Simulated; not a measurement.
Frontier orbitals of C₃H₄O, SMILES `OC1C=C1`.

Total charge 0; spin multiplicity 1. The geometry is a stationary point of PBE0-D4/def2-TZVP. It is one conformer, not always the lowest. Basis def2-TZVPP.

| functional | HOMO (eV) | LUMO (eV) |
| --- | --- | --- |
| revPBE | -5.83 | -0.97 |

Task: Give HOMO and LUMO (eV) with LDA (SPW92), PBE, BLYP, r2SCAN, B97M-V, PBE0, B3LYP, r2SCANh, r2SCAN0, HSE06 (plane-wave form), BHLYP, CAM-B3LYP, LC-ωPBE, ωB97X-V, ωB97M-V, HF. (Estimate.)

Result: the program gave:
```csv
functional,HOMO,LUMO
LDA (SPW92),-6.04,-1.32
PBE,-5.89,-1.06
BLYP,-5.80,-0.94
r2SCAN,-6.17,-0.78
B97M-V,-6.30,-0.69
PBE0,-7.40,0.03
B3LYP,-7.17,-0.24
r2SCANh,-6.74,-0.39
r2SCAN0,-7.59,0.19
HSE06 (plane-wave form),-7.00,-0.36
BHLYP,-8.81,1.16
CAM-B3LYP,-8.84,1.18
LC-ωPBE,-10.17,2.44
ωB97X-V,-9.83,2.34
ωB97M-V,-9.74,2.19
HF,-10.39,3.89
```

B3LYP here is the variant with VWN-RPA as its local correlation; programs differ in this. LC-ωPBE has ω = 0.4 bohr⁻¹. Positive LUMOs are unbound and depend on the basis.

Wall-clock times of runs on this molecule (8 atoms): PBE0-D4/def2-TZVPP single point, 2.2 s; B97M-V/def2-TZVPP single point, 6 s; wB97M-V/def2-TZVPP single point, 7 s; PBE0-D4/def2-TZVP vibrational analysis, 1.7 min. They ran on 2 threads of Intel Xeon Platinum 8375C. The hosts were shared, and the program was a development build.
